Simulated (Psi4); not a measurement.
**H3O+ (oxonium): CCSD(T)/def2-TZVP (sweep point 8)**

Aim: the vertical singlet–triplet gap of H3O+ (oxonium) at CCSD(T)/def2-TZVP (sweep point 8), from 2 runs. 

The results are computed with Psi4 1.11.

**1. Starting point**

The species is H3O+ (4 atoms), meant as a singlet with charge +1. SMILES: `[OH3+]`. Geometry: relaxed at PBE0-D4/def2-TZVP.

Bond lengths: O1–H2 0.978 Å, O1–H3 0.978 Å, O1–H4 0.978 Å. Angles: H2–O1–H3 113.0°, H2–O1–H4 113.0°, H3–O1–H4 113.0°.

**2. The energy at CCSD(T)/def2-TZVP (sweep point 8)**

calc.py reads:

```python
import psi4

psi4.set_memory(1600000000)
psi4.set_num_threads(1)
psi4.set_output_file('h3o.out', False)

mol = psi4.geometry("""
1 1
O      0.181970    -0.056700    -0.052760
H      0.219060     0.918440     0.015140
H     -0.408890    -0.368290    -0.767380
H      0.007860    -0.493450     0.805020
units angstrom
symmetry c1
""")

psi4.set_options({
    'basis': 'def2-TZVP',
    'puream': True,
    'scf_type': 'pk',
    'num_frozen_docc': 1,
})

e = psi4.energy('ccsd(t)', molecule=mol)
print(f'total energy {e:.8f} hartree = {e * 27.211386:.5f} eV')
for k, v in sorted(psi4.core.scalar_variables().items()):
    print(f'{k:45s} {v:18.10f}')
```

Launch:

```sh
$ python calc.py
```

h3o.out:

```text
[...]
  Running in c1 symmetry.
[...]
  Nuclear repulsion =   13.956307360664804
[...]
  Multiplicity = 1
[...]
  Nalpha       = 5
  Nbeta        = 5
[...]
    Number of basis functions: 49
[...]
   @RHF iter   1:   -76.29848341254996    3.36975e-02   5.95191e-03 ADIIS/DIIS
[...]
   @RHF iter   9:   -76.33907912313984   -3.28271e-12   8.70250e-09 DIIS
[...]
    Orbital Energies [Eh]
    ---------------------
    Doubly Occupied:
       1A    -20.999758     2A     -1.797926     3A     -1.134421
       4A     -1.134390     5A     -0.951406
[...]
  @RHF Final Energy:   -76.33907912313984
   => Energetics <=
    Nuclear Repulsion Energy =             13.9563073606648036
    One-Electron Energy =                -128.5549725790594096
    Two-Electron Energy =                  38.2595860952547611
    Total Energy =                        -76.3390791231398396
[...]
 Multipole Moments:
 ------------------------------------------------------------------------------------
     Multipole            Electronic (a.u.)      Nuclear  (a.u.)        Total (a.u.)
 ------------------------------------------------------------------------------------
 L = 1.  Multiply by 2.5417464519 to convert [e a0] to [Debye]
 Dipole X            :         -0.0227103           -0.5737000           -0.5964103
 Dipole Y            :          0.0071036            0.1787591            0.1858627
 Dipole Z            :          0.0065612            0.1663531            0.1729143
 Magnitude           :                                                    0.6481894
[...]
      * MP2 total energy                      =  -76.587130337503439
[...]
      * CCSD total energy                     =  -76.596472428483935
[...]
      * CCSD(T) total energy                  =  -76.602708172337529
```

On the terminal:

```text
total energy -76.60270817 hartree = -2084.46586 eV
(T) CORRECTION ENERGY                              -0.0062357439
CC D1 DIAGNOSTIC                                    0.0110246672
CC D2 DIAGNOSTIC                                    0.1199595191
CC NEW D1 DIAGNOSTIC                                0.0110246672
CC T1 DIAGNOSTIC                                    0.0059463988
CCSD CORRELATION ENERGY                            -0.2573933053
CCSD DOUBLES ENERGY                                -0.2573933053
CCSD ITERATIONS                                    11.0000000000
CCSD OPPOSITE-SPIN CORRELATION ENERGY              -0.2040264715
CCSD SAME-SPIN CORRELATION ENERGY                  -0.0533668338
CCSD SINGLES ENERGY                                 0.0000000000
CCSD TOTAL ENERGY                                 -76.5964724285
CCSD(T) CORRELATION ENERGY                         -0.2636290492
CCSD(T) TOTAL ENERGY                              -76.6027081723
CURRENT CORRELATION ENERGY                         -0.2636290492
CURRENT ENERGY                                    -76.6027081723
CURRENT REFERENCE ENERGY                          -76.3390791231
DD SOLVATION ENERGY                                 0.0000000000
HF KINETIC ENERGY                                  76.2271313921
HF POTENTIAL ENERGY                              -152.5662105153
HF TOTAL ENERGY                                   -76.3390791231
HF VIRIAL RATIO                                     2.0014686074
MP2 CORRELATION ENERGY                             -0.2480512144
MP2 DOUBLES ENERGY                                 -0.2480512144
MP2 OPPOSITE-SPIN CORRELATION ENERGY               -0.1890225740
MP2 SAME-SPIN CORRELATION ENERGY                   -0.0590286404
MP2 SINGLES ENERGY                                 -0.0000000000
MP2 TOTAL ENERGY                                  -76.5871303375
NUCLEAR REPULSION ENERGY                           13.9563073607
ONE-ELECTRON ENERGY                              -128.5549725791
PCM POLARIZATION ENERGY                             0.0000000000
PE ENERGY                                           0.0000000000
SCF ITERATION ENERGY                              -76.3390791231
SCF ITERATIONS                                      9.0000000000
SCF TOTAL ENERGY                                  -76.3390791231
TWO-ELECTRON ENERGY                                38.2595860953
```

Wall time 4.8 s (1 thread of Intel Xeon at 2.70GHz, shared host); peak memory 0.26 GiB.

**3. The triplet, same level**

h3o.py reads:

```python
import psi4

psi4.set_memory(1600000000)
psi4.set_num_threads(1)
psi4.set_output_file('h3o.out', False)

mol = psi4.geometry("""
1 3
O      0.181970    -0.056700    -0.052760
H      0.219060     0.918440     0.015140
H     -0.408890    -0.368290    -0.767380
H      0.007860    -0.493450     0.805020
symmetry c1
""")

psi4.set_options(dict(basis='def2-TZVP', reference='uhf', puream=True, scf_type='pk', num_frozen_docc=1, maxiter=100))

E, wfn = psi4.energy("ccsd(t)", return_wfn=True)
print(f'total energy {E:.8f} hartree = {E * 27.211386:.5f} eV')
for k, v in sorted(psi4.core.scalar_variables().items()):
    print(f'{k:45s} {v:18.10f}')
```

Launch:

```sh
$ python h3o.py
```

h3o.out:

```text
[...]
  Running in c1 symmetry.
[...]
  Nuclear repulsion =   13.956307360664804
[...]
  Multiplicity = 3
[...]
  Nalpha       = 6
  Nbeta        = 4
[...]
    Number of basis functions: 49
[...]
   @UHF iter   1:   -75.89725306970340    4.34928e-01   6.93603e-03 ADIIS/DIIS
[...]
   @UHF iter  12:   -75.96106775702954   -1.03739e-12   4.25822e-09 DIIS
[...]
   @S^2 Observed:                2.004284617E+00
[...]
    Orbital Energies [Eh]
    ---------------------
    Alpha Occupied:
       1A    -21.250019     2A     -2.058512     3A     -1.323079
       4A     -1.323055     5A     -1.282265     6A     -0.475315
    Alpha Virtual:
       7A     -0.144971     8A     -0.144963     9A      0.115570
      10A      0.116845    11A      0.116876    12A      0.183463
      13A      0.331895    14A      0.331898    15A      0.381975
      16A      0.862051    17A      0.862097    18A      1.248195
      19A      1.298560    20A      1.298567    21A      1.424286
      22A      1.637042    23A      1.637068    24A      1.696795
      25A      1.994434    26A      2.035330    27A      2.035385
[...]
  @UHF Final Energy:   -75.96106775702954
   => Energetics <=
    Nuclear Repulsion Energy =             13.9563073606648036
    One-Electron Energy =                -126.5247178406630297
    Two-Electron Energy =                  36.6073427229686743
    Total Energy =                        -75.9610677570295536
  UHF NO Occupations:
  HONO-2 :    4  A 1.9981578
  HONO-1 :    5  A 1.0000000
[...]
 Multipole Moments:
 ------------------------------------------------------------------------------------
     Multipole            Electronic (a.u.)      Nuclear  (a.u.)        Total (a.u.)
 ------------------------------------------------------------------------------------
 L = 1.  Multiply by 2.5417464519 to convert [e a0] to [Debye]
 Dipole X            :          0.5224205           -0.5737000           -0.0512794
 Dipole Y            :         -0.1628459            0.1787591            0.0159131
 Dipole Z            :         -0.1513727            0.1663531            0.0149804
 Magnitude           :                                                    0.0557424
[...]
      * MP2 total energy                      =  -76.169048137094151
[...]
      * CCSD total energy                     =  -76.186371496406210
[...]
      * CCSD(T) total energy                     =  -76.191933617570953
```

Run time: 6.3 s. Hardware: 1 thread of Intel Xeon at 2.70GHz, shared host; peak memory 0.26 GiB.

**4. Results**

At CCSD(T)/def2-TZVP (sweep point 8), 1 core orbital frozen:

| quantity | value |
| --- | --- |
| singlet: total energy | -76.60271 Eh |
| singlet: HOMO energy (Hartree–Fock orbitals) | -25.89 eV |
| singlet: LUMO energy (Hartree–Fock orbitals) | -4.07 eV |
| singlet: HOMO–LUMO gap (Hartree–Fock orbitals) | 21.81 eV |
| singlet: correlation energy (1 core orbital frozen) | -263.6 mEh |
| singlet: (T) correction | -6.24 mEh |
| singlet: T1 diagnostic | 0.006 |
| triplet: total energy | -76.19193 Eh |
| triplet: HOMO energy (Hartree–Fock orbitals) (highest over α and β) | -12.93 eV |
| triplet: LUMO energy (Hartree–Fock orbitals) (lowest over α and β) | -11.81 eV |
| triplet: correlation energy (1 core orbital frozen) | -230.9 mEh |
| triplet: (T) correction | -5.56 mEh |
| triplet: ⟨S²⟩ of the reference determinant | 2.004 |
| triplet: T1 diagnostic | 0.014 |
| vertical energy of the triplet above the singlet | 11.178 eV |

At this shape the triplet lies 11.18 eV (1078 kJ/mol) above the singlet. The triples (singlet) make up 2.4 % of the correlation energy. The triples (triplet) make up 2.4 % of the correlation energy.
